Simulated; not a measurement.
System: bcc Mo. Method: HSE06 (PAW).

An unreconstructed slab of the (100) face, with its geometry taken from r²SCAN and not relaxed further under HSE06 (forces up to 0.27 eV/Å remain), has 8 atoms, two equal faces of 9.929 Å² each and an energy of -39658.8788 eV. A bulk cell of 2 atoms with the same orientation and in-plane k mesh has -9915.8424 eV. Energies are extrapolated to zero smearing.

Run with plane-wave cutoff 500 eV, 8×8×1 k mesh (along the axes of the cell as run), Fermi–Dirac smearing 0.1 eV, scalar-relativistic PAW data made under PBE.

Worked out: γ = (E_slab − N E_bulk per atom)/2A = [-39658.8788 − 8 × (-9915.8424/2)]/(2 × 9.929) = 0.2261 eV/Å². With 16.022 J/m² per eV/Å² this is 3.62 J/m², or 2.25 eV per surface cell and face.

Note: exact exchange on metals is sensitive to the k mesh and can open a false gap; the run warned that its exchange threshold was loose for the stress.
